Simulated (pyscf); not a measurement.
PySCF, gas phase, ωB97X-D3(BJ)/def2-SVP geometries. MP2 and CC: frozen core, UHF for open shells. ΔMP2 is the change of the MP2 total energy from the triple- to the quadruple-zeta basis.

Question: Estimate the classical barrier height and the reaction energy of hydronium (H₃O⁺) + ethylene (H₂C=CH₂) -> H₃C–CH₂–OH₂⁺ at CCSD(T)/def2-TZVPP + ΔMP2(QZVPP). The step runs on the singlet surface, breaks H–O and forms C–O, C–H; take the separated reactants as zero.

Answer: ΔE‡ = -9.2 kcal/mol, ΔE = -34.6 kcal/mol. Zero-point energy shifts the barrier by 0.0 kcal/mol. It is an addition across a multiple bond or ene-type step, with an imaginary mode of 437i cm⁻¹. On the reactant side the descent ends in a bound adduct, 22.3 kcal/mol under the separated species and 8.0 kcal/mol under the saddle at ωB97X-D3(BJ)/def2-TZVP. On the product side the descent stops at a nearly eclipsed arrangement about the C–C bond, not a stable conformer, 4.4 kcal/mol over the lowest minimum found and 20.9 kcal/mol under the saddle at ωB97X-D3(BJ). At CCSD(T) the saddle lies under the separated reactants, which points to a path from their complex (located at ωB97X-D3(BJ) alone). At ωB97X-D3(BJ) the barrier from the zero used here is -14.3 kcal/mol. One saddle was located; it need not be the lowest between these sides. The CCSD(T) − MP2 part came from the unnamed code, without density fitting, on the same reference.
